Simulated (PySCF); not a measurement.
**C₄H₁₁N: calculation and literature**

Geometry:
```tsv
atom	x (Å)	y (Å)	z (Å)
C1	-2.309	0.061	-0.750
C2	-1.141	-0.621	-0.051
C3	0.118	0.239	-0.080
N4	1.174	-0.374	0.704
C5	2.413	0.373	0.666
H6	-3.191	-0.575	-0.731
H7	-2.552	1.000	-0.257
H8	-2.063	0.275	-1.788
H9	-0.933	-1.578	-0.536
H10	-1.397	-0.825	0.990
H11	-0.095	1.216	0.369
H12	0.423	0.415	-1.129
H13	1.336	-1.320	0.368
H14	2.803	0.525	-0.353
H15	3.163	-0.153	1.254
H16	2.244	1.353	1.114
```

Computed data (PySCF 2.14.0 with density-fitted response routines): shielding tensors at PBE0/pcSseg-1 (GIAO), GFN2-xTB geometry. One computed conformer, isolated molecule, averaged over atoms made equivalent by symmetry, fast rotation or ring inversion, no relativistic terms.

Reference values: measured (solution, not stated per compound (mostly CDCl3 or CCl4); Pretsch, Buehlmann, Badertscher, Structure Determination of Organic Compounds, 4th ed. (2009)).
```
atoms  quantity  reference  computed  computed, scaled
   C3     δ ¹³C       54.0      60.5              57.0
   C2     δ ¹³C       23.2      28.8              26.0
   C1     δ ¹³C       12.5      14.2              11.7
```

Computed shifts are σ(ref) − σ with the named reference compound (TMS for H and C) calculated as an isolated molecule at the same level. The measured values may be among those fitted. Expected solution values come from regression of measured δ (H and C: mostly CDCl3, vs TMS) on computed σ: ¹³C (scatter 2.1 ppm rms, 2.3 ppm with the 2 outliers that the fit left out). Occasional misses reach two or three times the rms, and more in compound classes unlike the fitted ones.

Problem. How far are the unscaled ¹³C shifts from the references?

Solution. Mean signed difference +4.60 ppm, mean absolute 4.60 ppm over 3 comparisons; the largest is +6.5 ppm at C3 (sp3 CH2 bonded to N).

The PBE0/pcSseg-1 NMR shielding run behind this (16 atoms in its input) took 14 s of wall time on one thread of Intel Xeon at 2.3 GHz, with a peak memory of 0.76 GiB. The host was shared with other jobs.
